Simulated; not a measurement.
## Reading a saddle point

A first-order saddle point of C2H7NO, closed shell, PBE0-D4/def2-TZVP, with one imaginary mode of 1840i cm⁻¹:

```xyz
11
angstrom
H -0.2017 0.3049 0.8957
C 0.1393 1.1987 -0.3190
C 0.6075 -0.0175 -0.8022
H 1.6878 -0.1851 -0.7406
N -0.1170 -1.1156 -1.0115
H -0.3692 -1.1840 0.3971
O -0.6200 -0.6846 1.4004
H 0.8360 2.0146 -0.1630
H -0.8940 1.4828 -0.5148
H -1.0833 -0.8379 -1.2038
H 0.0146 -0.9762 2.0617
```

Computed with an electronic-structure code (basis: def2-TZVPP and def2-QZVPP); correlated methods freeze the cores. Extrapolation: Hartree–Fock as exp(−7.88 √X), correlation as X^−2.97.

Question: Which contacts change along the imaginary mode, and what lies on either side? (Judge from chemistry; the calculation decides.)

Answer: Computed: The step is C₂H₅N (CC=N) + H₂O → C₂H₅N (C=CN) + H₂O, with the molecules in contact on both sides. Shortening one way: H1–O7, N5–H6; lengthening the same way: H1–C2, H6–O7.
```tsv
pair	one side (Å)	saddle (Å)	other side (Å)
H1–O7	5.23	1.19	0.97
N5–H6	1.91	1.43	1.01
H1–C2	1.09	1.55	2.34
H6–O7	0.98	1.15	3.43
```

Question: Which side is lower, and how far does the saddle lie above each? (Judge from chemistry; the value comes from the calculation.)

Answer: The calculation gives: The side with H1–C2, H6–O7 short is lower by 19.2 kJ/mol; the saddle lies 251.0 kJ/mol above it and 231.8 kJ/mol above the other (CCSD(T) at an estimated basis limit (MP2 extrapolated from triple and quadruple zeta, plus CCSD(T) − MP2 in triple zeta); electronic energies).

The T1 diagnostic stays at or below 0.015.

For scale, one of the runs: CCSD(T)/def2-TZVPP, 222 basis functions (an equivalent command: `dft run in.yaml --threads 4`). The run took 90 s on 4 CPU threads (shared host), with 3.8 GiB of host memory at its peak.
